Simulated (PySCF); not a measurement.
# Static response to an electric field

C₄H₇FS.
SMILES with atom numbers: `[CH3:1][C:2](=[S:3])[C@H:4]([CH3:5])[F:6]` (hydrogens: H7, H8, H9 on C1; H10 on C4; H11, H12, H13 on C5)

Geometry (GFN2-xTB, Å), atoms numbered from 1 in this order:
```
atom  x, y, z in Å
C1     1.8096   -0.3306    0.0746
C2     0.5949    0.3391    0.5964
S3     0.4204    0.7692    2.1511
C4    -0.5242    0.5989   -0.3753
C5    -1.7146   -0.3197   -0.1085
F6    -0.0895    0.4020   -1.6722
H7     1.5356   -1.2569   -0.4325
H8     2.5123   -0.5371    0.8769
H9     2.2835    0.3059   -0.6751
H10   -0.8357    1.6504   -0.3161
H11   -2.4949   -0.1279   -0.8403
H12   -1.4034   -1.3592   -0.1866
H13   -2.0985   -0.1335    0.8899
```

Level: PBE0/def2-SVPD (PySCF), static field, nuclei fixed, core orbitals frozen in the response. The polarisability tensor in these axes (au):

```
x   71.94 -2.57  1.40
y   -2.57 59.37  7.67
z    1.40  7.67 82.41
```

Task: Diagonalise the tensor; give its mean and Δα, where Δα² is half the sum of the squared differences of the eigenvalues.

Result: Principal values 56.52, 72.45 and 84.76 au; mean 71.24 au = 10.56 Å³ = 11.75 × 10⁻⁴⁰ C²·m²/J; Δα = 24.52 au (34 % of the mean).

Task: What is the dipole moment, and where does it point?

Result: (-0.29, -0.76, -0.99) D, 1.28 D in size, pointing from the negative to the positive side. Measured along this direction, the outermost atoms are S3 at the negative end and H11 and H12 at the positive end.

Task: Find the Langevin capture rate constant for H3+ (3.023 u) meeting this molecule (106.025 u), k = 2.342 × 10⁻⁹ cm³/s × √(α in Å³ / reduced mass in u).

Result: The reduced mass is 2.94 u, so k = 4.44 × 10⁻⁹ cm³/s. The formula leaves out the permanent dipole, which adds to the capture rate.

Task: Orientational against electronic polarisability at 273 K (dilute gas, rigid molecules)?

Result: In Gaussian units μ²/3kT = 14.47 Å³ against 10.56 Å³, a ratio of 1.37; the Debye molar polarisation (4π/3)N_A(α + μ²/3kT) is 63.1 cm³/mol, leaving out the vibrational part.

Task: What depolarisation ratio follows for Rayleigh scattering of linearly polarised light, taking the static tensor?

Result: ρ = 3Δα²/(45ᾱ² + 4Δα²) = 1804.4/(228379 + 2405.8) = 0.00782.

Task: What would n − 1 = 2πNα be for an ideal gas of these molecules at 273.15 K and 1 atm, electronic part alone?

Result: N = p/kT = 2.6868 × 10¹⁹ cm⁻³, so n − 1 = 2π × N × 10.56 × 10⁻²⁴ cm³ = 1782 × 10⁻⁶ at long wavelengths, for an ideal gas.

Task: Form Σ f/ω² (atomic units) for the 6 lowest TDDFT singlets, given as eV and f, and set it beside the mean polarisability, which is this sum over all singlets: 2.59, 0.0000; 5.54, 0.1917; 6.09, 0.0563; 6.15, 0.0007; 6.72, 0.0301; 6.79, 0.0341.

Result: They add up to 6.81 au, 9.6 % of the 71.24 au; the largest single term is 4.63 au, from the state at 5.54 eV. Terms in order: 0.00, 4.63, 1.13, 0.01, 0.49, 0.55 au. Higher excitations give the rest. The strengths listed sum to 0.313.

Geometry: GFN2-xTB, one conformer, isolated molecule.

The run behind these numbers computed excited states as well. Time: 14 s; peak memory 0.76 GiB. Hardware: one thread, AMD EPYC 7R13 (x86_64), no GPU (shared host).
